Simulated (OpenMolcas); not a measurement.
# NCO (nco radical), step by step

Aim: a single-point energy (ROHF/STO-3G), then a single-point energy (FCI/STO-3G) of NCO (nco radical). 

The calculation is run with OpenMolcas 26.06.

1 further run of the same task is left out (for a known fault of the program).

### 1 The structure to begin with

NCO: 3 atoms, total charge 0, spin state doublet. As SMILES, `[N]=C=O`. The N1–C2 distance was set to 2.139 Å, away from the relaxed value. At this shape a bond of the SMILES string is far longer than usual.

Bond lengths: C2–O3 1.171 Å. A long bond or contact: N1–C2 2.139 Å.

### 2 The energy at ROHF/STO-3G (run 1)

File step1.input:

```
&GATEWAY
BasLib=$CurrDir
Coord
3
bohr
N      3.22136888     1.40768345     1.92716160
C     -0.02607822    -0.01133836    -0.01568473
O     -1.80355461    -0.78820477    -1.07903362
Basis=STO-3G
Group=NoSym
&SEWARD
&SCF
UHF
Spin=2
PrOrbitals=1 1
&RASSCF
FileOrb=$Project.UnaOrb
Spin=2
Nactel=1 0 0
Inactive=10
Ras2=1
OutOrbitals=Canonical
OrbListing=Nothing
```

The basis set STO-3G is read from a file made from the Basis Set Exchange's data (not shown).

Run with:

```sh
$ export MOLCAS_MEM=1860
$ pymolcas step1.input > step1.log
```

Standard output:

```text
--- Start Module: gateway ---
[...]
--- Stop Module: gateway /rc=_RC_ALL_IS_WELL_ ---
[...]
      Basis functions           15
[...]
--- Start Module: scf ---
[...]
       Convergence after  16 Iterations
[...]
::    Total SCF energy                               -164.7903700513
[...]
      Total spin, S                                     0.5004818210
[...]
--- Stop Module: scf /rc=_RC_ALL_IS_WELL_ ---
--- Start Module: rasscf ---
[...]
      Number of active orbitals                  1
[...]
      Spin quantum number                      0.5
[...]
      Active orbitals                            1
[...]
      Number of CSFs                             1
[...]
      Number of root(s) required                 1
[...]
      Convergence after  5 iterations
[...]
      printout of CI-coefficients larger than  0.05 for root  1
      energy=    -164.790214
      conf/sym  1     Coeff  Weight
             1  u   1.00000 1.00000
      Natural orbitals and occupation numbers for root  1
      sym 1:   1.000000
      ************************************************************************************************************************
      *                                                    Final results                                                     *
[...]
::    RASSCF root number  1 Total energy:   -164.79021401
[...]
      Total electronic charge=   21.000000
      Total            charge=   -0.000000
[...]
      Dipole Moment (debye):
      Origin of the operator (angstrom)=    0.2010    0.0878    0.1202
                   X= -8.7525E-01               Y= -3.8245E-01               Z= -5.2364E-01           Total=  1.0893E+00
      Quadrupole Moment (debye*angstrom):
[...]
--- Stop Module: rasscf /rc=_RC_ALL_IS_WELL_ ---
[...]
```

Run time: 1.9 s. Hardware: 1 thread of Arm Neoverse V2, shared host; peak memory 0.37 GiB.

### 3 The energy at FCI/STO-3G (run 2)

File step2.inp:

```
* CNO full CI

&GATEWAY
 BasLib = $CurrDir
 Coord
 3
 bohr
 N      3.22136888     1.40768345     1.92716160
 C     -0.02607822    -0.01133836    -0.01568473
 O     -1.80355461    -0.78820477    -1.07903362
 Basis = STO-3G
 Group = NoSym

&SEWARD

&RASSCF
 FileOrb = $CurrDir/step1.RasOrb
 Spin = 2
 Nactel = 15 0 0
 Inactive = 3
 Ras2 = 12
 CIRoot = 3 3 1
 OrbListing = Nothing
 OrbAppear = Compact
 CIOnly
```

The basis set STO-3G is read from a file made from the Basis Set Exchange's data (not shown).

Run with:

```sh
$ export MOLCAS_MEM=1860
$ pymolcas step2.inp > step2.log
```

Standard output:

```text
--- Start Module: gateway ---
[...]
--- Stop Module: gateway /rc=_RC_ALL_IS_WELL_ ---
--- Start Module: seward ---
[...]
      Basis functions           15
--- Stop Module: seward /rc=_RC_ALL_IS_WELL_ ---
--- Start Module: rasscf ---
[...]
      Number of active orbitals                 12
[...]
      Spin quantum number                      0.5
[...]
      Active orbitals                           12
[...]
      Number of CSFs                        188760
[...]
      Number of root(s) required                 3
[...]
      printout of CI-coefficients larger than  0.05 for root  1
      energy=    -164.968395
      conf/sym  111111111111     Coeff  Weight
             1  2222222u0000  -0.90340 0.81614
             6  222222uud000   0.09122 0.00832
            38  2222220u0020  -0.20598 0.04243
           109  22222udud0u0   0.09244 0.00855
           110  22222uudd0u0  -0.07071 0.00500
           129  22222uduu0d0   0.07644 0.00584
[...]
      Natural orbitals and occupation numbers for root  1
      sym 1:   1.997087   1.986713   1.980390   1.938386   1.932401   1.934643   1.870201   0.998721   0.108576   0.082030
               0.148031   0.022822
      Natural orbitals and occupation numbers for root  2
      sym 1:   1.997087   1.986713   1.980391   1.932401   1.938385   1.934645   0.998720   1.870201   0.082031   0.108572
               0.148033   0.022821
      Natural orbitals and occupation numbers for root  3
      sym 1:   1.997648   1.999243   1.981962   1.935262   1.935263   1.963541   0.999649   0.999647   0.081915   0.081915
               1.000275   0.023680
[...]
::    RASSCF root number  1 Total energy:   -164.96839518
::    RASSCF root number  2 Total energy:   -164.96839518
::    RASSCF root number  3 Total energy:   -164.93979027
[...]
      Total electronic charge=   21.000000
      Total            charge=   -0.000000
[...]
      Dipole Moment (debye):
      Origin of the operator (angstrom)=    0.2010    0.0878    0.1202
                   X= -8.6467E-01               Y= -3.7795E-01               Z= -5.1727E-01           Total=  1.0761E+00
      Quadrupole Moment (debye*angstrom):
[...]
--- Stop Module: rasscf /rc=_RC_ALL_IS_WELL_ ---
[...]
```

Wall time 67 s (1 thread of Arm Neoverse V2, shared host); peak memory 0.37 GiB.

### 4 Results

| quantity | value |
| --- | --- |
| run 1, ROHF/STO-3G: total energy | -164.79021 Eh |
| run 1, ROHF/STO-3G: dipole moment | 1.09 D |
| run 2, FCI/STO-3G: total energy | -164.96840 Eh |
| run 2, FCI/STO-3G: lowest excitation energy within this active space | 0.78 eV |

**Reading.** Mulliken charges (run 1, ROHF/STO-3G) run from -0.17 on O3 to +0.24 on C2; they depend strongly on the basis. Excitation energies in a minimal basis are rough.
